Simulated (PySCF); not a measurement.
Work out the structure from these simulated measurements.

Elements present: C, H, N and S. Monoisotopic mass: 84.9986 u.

- 13C NMR: chemical shifts (computed TMS as zero) by class: 156.6 (1 C), 147.7 (1 C), 126.0 (1 C) ppm [GIAO PBE0/pcSseg-1]
- 1H NMR: chemical shifts (computed TMS as zero) by class: 8.42 (1 H), 8.02 (1 H), 7.18 (1 H) ppm [GIAO PBE0/pcSseg-1]
- NMR, other nuclei: isotropic shieldings of nuclei other than C and H, by class: -98 (1 N), 229 (1 S) ppm [GIAO PBE0/pcSseg-1]
- Rotational structure: rotational constants A, B, C: 8.565, 5.503, 3.350 GHz [PBE0-D3(BJ)/def2-SVP]
- Dipole: 1.59 D [PBE0/pcSseg-1]

The electronic properties come from PySCF, for the isolated species, density fitting. Levels stand in brackets. Isolated species at its PBE0-D3(BJ)/def2-SVP geometry, gas phase. NMR values are class means; diastereotopic atoms form classes of their own.

Problem. Which formula fits the mass and the elements?

Solution. C3H3NS (calculated 84.9986). No other formula that holds each of these elements comes within 0.0003 u with a fitting electron parity and a possible valence count.

Problem. Propose a structure and show how it fits.

Solution. Numbering: `[cH:1]1[cH:2][s:3][cH:4][n:5]1`. Its formula, C3H3NS, gives 3 degrees of unsaturation: 1 ring and 2 π bonds in the structure found (Kekulé form). 3 carbons fall into 3 classes; from least to most shielded: aromatic CH next to a ring nitrogen [C4] (156.6 ppm), aromatic CH next to a ring nitrogen [C1] (147.7 ppm), aromatic CH next to a ring sulfur [C2] (126.0 ppm). Hydrogen classes from least to most shielded: 1 H on an aromatic CH next to a ring nitrogen, C4 (8.42 ppm), 1 H on an aromatic CH next to a ring nitrogen, C1 (8.02 ppm), 1 H on an aromatic CH next to a ring sulfur, C2 (7.18 ppm). The other shieldings belong to: -98 ppm, pyridine-type nitrogen [N5]; 229 ppm, thiophene-type sulfur [S3]. The optimised geometry has point group Cs and is an asymmetric top. Structure: thiazole, `c1cscn1`. Computed isomers that give other values at the same levels: `C=CSC#N` (rotational constant A: 14.732 GHz; this holds for the one conformer computed); `CC(=S)C#N` (rotational constant A: 6.412 GHz; this holds for the one conformer computed); `N#CCC=S` (rotational constant A: 20.897 GHz; this holds for the one conformer computed). The assignments are read from this structure; whether some other isomer fits the data as well wasn't checked.

Wall time of the runs with 8 atoms in the input: PBE0/pcSseg-1 NMR shielding, 6.6 s; PBE0-D3(BJ)/def2-SVP geometry optimisation (4 runs), 9.6 to 25 s each. They ran on one thread of Arm Neoverse V1 (where recorded). The times give a sense of scale, and aren't a controlled comparison. Some hosts were shared, so the times are rough.
